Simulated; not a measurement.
Species: CH$_{2}$Cl$_{3}$Si, net charge 0, doublet state. It need not be the lowest isomer of its formula. 
Geometry from a B3LYP-D3(BJ)/def2-TZVP optimisation:
SMILES: Cl[Si](Cl)(Cl)[CH2]
```xyz
7

Si    -0.2824    -0.0042     0.0447
Cl     0.2736     1.8252    -0.6851
Cl     0.2296    -1.4567    -1.3037
Cl     0.7704    -0.3456     1.7719
C     -2.0728    -0.0379     0.3539
H     -2.6236     0.8576     0.6134
H     -2.6382    -0.9611     0.3248
```
Charge 0, spin multiplicity 2.


Wanted: enthalpy of formation at 298 K (from the atomisation energy, B3LYP-D3(BJ)/def2-TZVP harmonic zero-point and thermal terms from the program, and the atoms' enthalpies of formation in the G2/97 table, which holds older values for B and Si; no spin-orbit terms, and no core term in the frozen-core levels), in kcal/mol. Correlated levels leave the core frozen unless marked. Open shells are spin-unrestricted. No spin-orbit coupling. No relativistic terms. The coupled-cluster limit lacks core correlation, which all-electron functionals hold. CBS(X,Y): correlation extrapolated as X^-3; Hartree-Fock from the larger set. [CCSD(T)-MP2]/basis is that difference in the basis named.

```
level                          program  enthalpy of formation at 298 K (kcal/mol)
----------------------  --------------  -----------------------------------------
PBE/def2-TZVPD                 unnamed                                      -92.8
BLYP-D3(BJ)/def2-TZVPD  unnamed + dftd3                                      -77.2
r2SCAN/def2-TZVPD              unnamed                                      -96.3
r2SCAN-D4/def2-TZVPD   unnamed + dftd4                                      -97.8
```

Problem. Estimate the value at RI-MP2/CBS(cc-pV(T+d)Z,cc-pV(Q+d)Z)+[CCSD(T)-MP2]/cc-pV(T+d)Z as computed with an electronic-structure code.

Solution. -88.8 kcal/mol, so r2SCAN-D4/def2-TZVPD differs from it by -9.0 kcal/mol.
